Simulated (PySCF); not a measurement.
One ligand Y is varied and pulled off as a radical: Zr(F)3–Y. Isolated molecules, 0 K electronic values unless said otherwise. One relaxed conformer stands for each flexible species; it need not be the lowest. Multiplicities are imposed; where one is given, others were not computed. Strings in code marks are SMILES.

Quantity: electronic energy of homolysis of the metal–ligand bond (relaxed doublet parts, no counterpoise, zero-point or spin–orbit term), in kcal/mol.

A: CH3: [Zr(F)3(CH3)]
B: OH: [Zr(F)3(OH)]
C: F: [Zr(F)4]
D: NH2: [Zr(F)3(NH2)]
E: Cl: [Zr(F)3(Cl)]
F: OCH3: [Zr(F)3(OCH3)]

### Question
Rank these by electronic energy of homolysis of the metal–ligand bond (relaxed doublet parts, no counterpoise, zero-point or spin–orbit term) (lowest first), as PBE-D3(BJ)/def2-TZVP // TPSS-D3(BJ)/def2-SVP (PySCF) gives it.

### Answer
A (77.1 kcal/mol), D (105.5 kcal/mol), F (118.2 kcal/mol), E (121.1 kcal/mol), B (132.1 kcal/mol), C (160.3 kcal/mol)
